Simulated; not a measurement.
## Worked example: C3H4 + C2H5NO → C2H3N + C3H6O

Gas-phase species: C3H4 (propyne) `C#CC`, singlet; C2H5NO (acetamide) `CC(N)=O`, singlet; C2H3N `C#CN`, singlet; C3H6O (acetone) `CC(C)=O`, singlet. The partners trade CH3 for NH2; both sit on C, so the bond types are kept.

Shapes, held fixed at every level: PBE0-D4/def2-TZVP. Flexible molecules stand in one conformer, not always the lowest. Programs: an electronic-structure code. The zero-point and thermal change to 298 K, harmonic and unscaled (PBE0-D4/def2-TZVP), is -2.9 kJ/mol.

At CCSD(T)/CBS estimate; 1 Eh = 2625.50 kJ/mol:

```
species  energy (Eh)
   C3H4  -116.496267
 C2H5NO  -209.004364
  C2H3N  -132.528926
  C3H6O  -192.940165
```

Q: Work out ΔH(298 K) of the reaction at this level.

A: 
1. Products less reactants: (-132.528926) + (-192.940165) − [(-116.496267) + (-209.004364)] = 0.031540 Eh = +82.8 kJ/mol.
2. With the thermal change: +82.8 + (-2.9) = +79.9 kJ/mol.

Other levels give +78.2 (CCSD(T)/def2-SVP) to +82.4 kJ/mol (SPW92/def2-TZVPP). No measured value is set beside it here. The CBS estimate extrapolates MP2 from def2-TZVPP and def2-QZVPP and adds CCSD(T) − MP2 in the triple-zeta set, cores frozen.

Timing: 23 of the runs behind this (inputs of 6 to 10 atoms) needed 0.3 s to 2.9 min of wall time each (median 4.3 s), on 2 to 4 threads of Arm Neoverse V1 (where recorded). Some hosts were shared, so the times are rough. The program was a development build.
